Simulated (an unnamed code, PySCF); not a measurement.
Complex: H2O (SMILES O) (first 3 atoms) with CH4 (SMILES C); geometry from B3LYP-D3(BJ)/def2-TZVP.
(charge 0, multiplicity 1):
```xyz
8

O     -0.118     0.476    -0.550
H      0.712     0.025    -0.363
H     -0.444     0.759     0.311
C     -0.012    -0.113     2.890
H      0.997     0.201     2.621
H     -0.675     0.752     2.890
H     -0.372    -0.854     2.178
H      0.003    -0.549     3.888
```

Monomers are frozen at their geometry in the pair; levels with a basis set take the counterpoise correction.

Correlated levels freeze the cores.

Programs: the unnamed code with Gaussian orbitals; PySCF for the dispersion terms. Values without a source in brackets are computed.

```json
[
 {"level": "HF/aug-cc-pVQZ", "interaction energy (kcal/mol)": "0.36"},
 {"level": "PBE-D3(BJ)/def2-TZVPPD", "interaction energy (kcal/mol)": "-1.00"},
 {"level": "BLYP-D3(BJ)/def2-TZVPPD", "interaction energy (kcal/mol)": "-0.59"},
 {"level": "PBE0-D3(BJ)/def2-TZVPPD", "interaction energy (kcal/mol)": "-0.88"},
 {"level": "BHLYP/def2-TZVPPD", "interaction energy (kcal/mol)": "-0.18"},
 {"level": "B2PLYP/def2-TZVPPD", "interaction energy (kcal/mol)": "-0.18"},
 {"level": "SCS-MP2/aug-cc-pVDZ", "interaction energy (kcal/mol)": "-0.15"},
 {"level": "SCS-MP2/aug-cc-pVTZ", "interaction energy (kcal/mol)": "[?]"},
 {"level": "CCSD(T)/aug-cc-pVDZ", "interaction energy (kcal/mol)": "[?]"}
]
```

**Question.** Complete the blanks.

**Answer.** 
- SCS-MP2/aug-cc-pVTZ, interaction energy (kcal/mol): -0.35
- CCSD(T)/aug-cc-pVDZ, interaction energy (kcal/mol): -0.44
